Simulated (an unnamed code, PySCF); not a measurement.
Wanted: the gas-phase enthalpy of formation of CC1=C(F)CO1 [3-fluoro-4-methyl-2H-oxete] at 298 K. Reaction (SMILES): CC1=C(F)CO1 [3-fluoro-4-methyl-2H-oxete] + 5 C (CH4) + O (H2O) → C=C (C2H4) [ethene] + 2 CC (C2H6) [ethane] + CF (CH3F) [fluoromethane] + 2 CO (CH4O); bond separation energy.

Structures are relaxed separately at B3LYP-D3(BJ)/def2-TZVP in the unnamed code, one conformer each, not searched for the lowest. Valence correlation only, unless marked. Open shells are spin-unrestricted. Spin-orbit coupling is left out. No relativistic terms. CBS marks a two-point X^-3 extrapolation of the correlation energy; Hartree-Fock from the larger set. [CCSD(T)-MP2]/basis is that difference in the basis named. Thermal terms are rigid-rotor harmonic-oscillator values from B3LYP-D3(BJ) frequencies (unnamed code or PySCF) at 298.15 K and 1 atm. 1 Eh = 627.5095 kcal/mol. PBE is always shown; the other two functionals were drawn at random. The atomisation route leaves out scalar relativity and anharmonic zero-point terms, the atoms' spin-orbit terms, and in the frozen-core level the core correlation. Atomic data: G2/97 table in ASE.

Tabulated enthalpies of formation of the partners: C (CH4) -17.8 kcal/mol, ATcT 1.112; C=C (C2H4) 12.6 kcal/mol, ATcT 1.112; CC (C2H6) -20.0 kcal/mol, ATcT 1.112; CF (CH3F) -56.5 kcal/mol, ATcT 1.112; CO (CH4O) -48.0 kcal/mol, ATcT 1.112; O (H2O) -57.8 kcal/mol, ATcT 1.112.

```
level                                                       computed ΔH of the reaction (kcal/mol)  ΔHf by atomisation and measured atoms (kcal/mol)
----------------------------------------------------------  --------------------------------------  ------------------------------------------------
PBE/def2-TZVPD (unnamed code)                                                                       10.7                                             -80.4
r2SCAN-D4/def2-TZVPD (unnamed code + dftd4)                                                          9.8                                             -45.9
wB97X-V/def2-TZVPD (unnamed code)                                                                    5.0                                             -41.6
RI-MP2/CBS(cc-pVTZ,cc-pVQZ)+[CCSD(T)-MP2]/cc-pVTZ (unnamed code)                                     5.4                                             -38.2
```

Problem. Derive ΔHf from the reaction at each level, and compare how far the levels part by the two routes.

Solution. 
The partners sum to -33.1 kcal/mol (products minus other reactants), so ΔHf = (-33.1 - ΔH):
- PBE/def2-TZVPD: -43.8
- r2SCAN-D4/def2-TZVPD: -42.9
- wB97X-V/def2-TZVPD: -38.1
- RI-MP2/CBS(cc-pVTZ,cc-pVQZ)+[CCSD(T)-MP2]/cc-pVTZ: -38.5
All levels span 5.7 kcal/mol by the reaction and 42.2 by atomisation; without PBE they span 4.8 and 7.7. The target has no sound value in the tables used.
